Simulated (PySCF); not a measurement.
# [SiH3]− (SMILES [SiH3-]): CISD/6-31G

What is the vertical ionisation energy of [SiH3]− at CISD/6-31G? 

The calculation is run with PySCF 2.14.0.

6 further runs of the same task are left out: 6 set aside as unsound or not needed.

### 1 Starting point

The species is [SiH3]− (4 atoms), meant as a singlet with charge -1. As SMILES, `[SiH3-]`. Geometry: relaxed at PBE0-D4/def2-TZVPD.

Bond lengths: Si1–H2 1.546 Å, Si1–H3 1.546 Å, Si1–H4 1.546 Å. Angles: H2–Si1–H3 94.1°, H2–Si1–H4 94.1°, H3–Si1–H4 94.1°.

### 2 A single-point energy at CISD/6-31G

calc.py

```python
from pyscf import gto, ci

mol = gto.M(
    atom='''
Si     1.019885    -0.095809    -0.568619
H      0.806157     1.175977     2.052054
H     -0.564083    -2.425841     0.201823
H     -1.261959     1.345863    -1.685258
''',
    basis='6-31g',
    spin=0,
    unit='bohr',
    max_memory=1860,
    verbose=4,
    charge=-1,
)

myscf = mol.RHF()
myscf.conv_tol = 1e-10
myscf.kernel()
if not myscf.converged:
    myscf = myscf.newton().run(myscf.mo_coeff, myscf.mo_occ)

cisd = ci.CISD(myscf, frozen=5)
cisd.kernel()
e_tot = cisd.e_tot
print('E = %.10f Eh' % e_tot)
```

The run is started by

```
$ OMP_NUM_THREADS=1 python calc.py
```

Output:

```text
PySCF version 2.14.0

[INPUT] num. atoms = 4
[INPUT] num. electrons = 18
[INPUT] charge = -1
[INPUT] spin (= nelec alpha-beta = 2S) = 0
[INPUT] symmetry False subgroup None
[INPUT] Mole.unit = bohr
[INPUT] Symbol           X                Y                Z      unit          X                Y                Z       unit  Magmom
[INPUT]  1 Si     0.539699899759  -0.050699939401  -0.300900216496 AA    1.019885000000  -0.095809000000  -0.568619000000 Bohr   0.0
[INPUT]  2 H      0.426599912824   0.622300228966   1.085900212377 AA    0.806157000000   1.175977000000   2.052054000000 Bohr   0.0
[INPUT]  3 H     -0.298499868667  -1.283699774515   0.106800132240 AA   -0.564083000000  -2.425841000000   0.201823000000 Bohr   0.0
[INPUT]  4 H     -0.667799943915   0.712200028620  -0.891800128121 AA   -1.261959000000   1.345863000000  -1.685258000000 Bohr   0.0

nuclear repulsion = 15.0809833008908
number of shells = 13
number of NR pGTOs = 58
number of NR cGTOs = 19
basis = 6-31g
ecp = {}

******** <class 'pyscf.scf.hf.RHF'> ********
method = RHF
initial guess = minao
damping factor = 0
level_shift factor = 0
DIIS = <class 'pyscf.scf.diis.CDIIS'>
diis_start_cycle = 1
diis_space = 8
diis_damp = 0
SCF conv_tol = 1e-10
SCF conv_tol_grad = None
SCF max_cycles = 50
direct_scf = True
direct_scf_tol = 1e-13
Set gradient conv threshold to 1e-05
Initial guess from minao.
init E= -290.173991263014
  HOMO = -0.178294106593772  LUMO = 0.12556006099104  gap/eV = 8.26829
cycle= 1 E= -290.561032212197  delta_E= -0.387  |g|= 0.14  |ddm|= 1.44
  HOMO = -0.0326332809441403  LUMO = 0.382211419257958  gap/eV = 11.28850
cycle= 2 E= -290.572766566206  delta_E= -0.0117  |g|= 0.0334  |ddm|= 0.392
  HOMO = -0.0591692685834513  LUMO = 0.368487702877041  gap/eV = 11.63714
cycle= 3 E= -290.573431163418  delta_E= -0.000665  |g|= 0.00948  |ddm|= 0.0831
  HOMO = -0.058098093523689  LUMO = 0.369372617016384  gap/eV = 11.63207
cycle= 4 E= -290.573539725024  delta_E= -0.000109  |g|= 0.00201  |ddm|= 0.0471
  HOMO = -0.0578660322936611  LUMO = 0.369485661115321  gap/eV = 11.62883
cycle= 5 E= -290.573545584147  delta_E= -5.86e-06  |g|= 0.000284  |ddm|= 0.0125
  HOMO = -0.0579044313968315  LUMO = 0.369455414699854  gap/eV = 11.62905
cycle= 6 E= -290.57354567757  delta_E= -9.34e-08  |g|= 1.91e-05  |ddm|= 0.00172
  HOMO = -0.0579038489146493  LUMO = 0.36945364060899  gap/eV = 11.62899
cycle= 7 E= -290.573545677828  delta_E= -2.58e-10  |g|= 1.44e-06  |ddm|= 5.91e-05
  HOMO = -0.0579039430669068  LUMO = 0.369453769850268  gap/eV = 11.62900
cycle= 8 E= -290.57354567783  delta_E= -1.82e-12  |g|= 1.54e-07  |ddm|= 5.4e-06
  HOMO = -0.0579039358764417  LUMO = 0.369453770060282  gap/eV = 11.62900
Extra cycle  E= -290.573545677829  delta_E= 2.84e-13  |g|= 4.57e-08  |ddm|= 7.14e-07
converged SCF energy = -290.573545677829

******** <class 'pyscf.ci.cisd.RCISD'> ********
CISD nocc = 4, nmo = 14
frozen orbitals 5
max_cycle = 50
direct = 0
conv_tol = 1e-09
max_cycle = 50
max_space = 12
lindep = 0
nroots = 1
Init t2, MP2 energy = -0.0584653448800555
RCISD converged
E(RCISD) = -290.6502112818052  E_corr = -0.07666560397583246
E = -290.6502112818 Eh
```

It took 0.78 s on 1 thread of Arm Neoverse V1, shared host; peak memory 0.12 GiB.

### 3 Doublet neutral SiH3

job.py

```python
from pyscf import gto, scf, ci

mol = gto.Mole()
mol.atom = '''
Si   0.539700  -0.050700  -0.300900
H    0.426600   0.622300   1.085900
H   -0.298500  -1.283700   0.106800
H   -0.667800   0.712200  -0.891800
'''
mol.basis = '6-31g'
mol.verbose = 3
mol.spin = 1
mol.charge = 0
mol.max_memory = 1860
mol.build()

myscf = scf.UHF(mol)
myscf.conv_tol = 1e-10
myscf.kernel()
if not myscf.converged:
    myscf = myscf.newton().run(myscf.mo_coeff, myscf.mo_occ)

cisd = ci.CISD(myscf, frozen=5)
cisd.kernel()
e_tot = cisd.e_tot
print(f'total energy: {e_tot:.8f} hartree')
```

The run is started by

```
$ OMP_NUM_THREADS=1 python job.py
```

Output:

```text
converged SCF energy = -290.543401735495  <S^2> = 0.75387892  2S+1 = 2.0038752
E(UCISD) = -290.613798749054  E_corr = -0.07039701355852071
total energy: -290.61379875 hartree
```

It took 0.72 s on 1 thread of Arm Neoverse V1, shared host; peak memory 0.1 GiB.

### 4 Outcome

Level: CISD/6-31G, 5 core orbitals frozen.

| quantity | value |
| --- | --- |
| singlet [SiH3]−: total energy | -290.65021 Eh |
| singlet [SiH3]−: HOMO energy (Hartree–Fock orbitals) | -1.58 eV |
| singlet [SiH3]−: LUMO energy (Hartree–Fock orbitals) | 10.05 eV |
| singlet [SiH3]−: HOMO–LUMO gap (to an unbound level, set by the basis) | 11.63 eV |
| singlet [SiH3]−: correlation energy (5 core orbitals frozen) | -76.7 mEh |
| doublet neutral SiH3: total energy | -290.61380 Eh |
| doublet neutral SiH3: dipole moment (Hartree–Fock density) | 1.52 D |
| doublet neutral SiH3: HOMO energy (Hartree–Fock orbitals) (highest over α and β) | -10.57 eV |
| doublet neutral SiH3: LUMO energy (Hartree–Fock orbitals) (lowest over α and β) | -0.15 eV |
| doublet neutral SiH3: correlation energy (5 core orbitals frozen) | -70.4 mEh |
| doublet neutral SiH3: ⟨S²⟩ of the reference determinant | 0.754 |
| vertical detachment energy (to the doublet neutral) | 0.991 eV |

In words: The vertical ionisation energy comes to 0.99 eV (95.6 kJ/mol). Mulliken charges (doublet neutral SiH3) of the mean-field density run from -0.15 on H2 to +0.46 on Si1; they depend strongly on the basis.
